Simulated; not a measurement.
`CC1=C(N)C1` → `C#CCNC`  (isomerisation)

Isolated molecules relaxed with PBE0-D4/def2-TZVP; ΔE leaves out vibrations. CBS: MP2 limit from def2 TZ/QZ plus the TZ coupled-cluster correction, frozen cores. DFT in def2-TZVPP. One conformer a species, not always the lowest.

```
    level  ΔE (kJ/mol)
r2SCAN-D4         16.2
  ωB97M-V          0.6
```

(1) What does CCSD(T)/CBS give? (Estimate.)

Largest T1 diagnostic among the species: 0.011.

Answers

(1) The program gave: -11.8 kJ/mol. The listed levels differ from it by 28.0, 12.4 kJ/mol.

In def2-TZVPP, CCSD(T) changes the Hartree–Fock value by +11.3 kJ/mol (the triples alone add +1.1 kJ/mol) and MP2 changes it by +18.6 kJ/mol.

CCSD(T)/CBS has its own doubt, a few kJ/mol and more with outer-core shells, so smaller differences from it don't rank the levels.

Wall times of runs on species here: CCSD(T)/def2-TZVPP single point (2 runs), 2.6 to 3.7 min each. They ran on 4 threads of Arm Neoverse N1 or Arm Neoverse V1. Shared hosts; development build.
